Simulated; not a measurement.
Input file:

```yaml
crystal:
  periodic: [false, false, false]
  atoms:
    - {symbol: Mo, position_ang: [0.000000, 0.000000, 0.000000]}
    - {symbol: C, position_ang: [0.000000, 0.000000, 5.708000]}
basis:
  gaussian: {orbitals: def2-mTZVP}
magnetization: {spin_polarized: false, initial_magnetization: 2}
hamiltonian: {xc: pbe0}
correlation: {active_space: {window: {electrons: 4, orbitals: 4}}}
```

```sh
$ dft run in.yaml --threads 1 --pin off --events-out ev --progress --plain --max-ram 2393MiB
```

Question: How does this run end?

Answer: Refused. The input was made wrong on purpose (active space on a functional), so the run isn't a sound calculation of what was asked.
```
Error: invalid value for `correlation.active_space`: it starts from restricted Hartree–Fock orbitals; set hamiltonian.xc: hf without magnetization.spin_polarized
```

Cost: the run behind this (2 atoms in its input) lasted 0.03 s of wall time on one thread of Arm Neoverse V1. The host was shared with other jobs. The program was a development build.
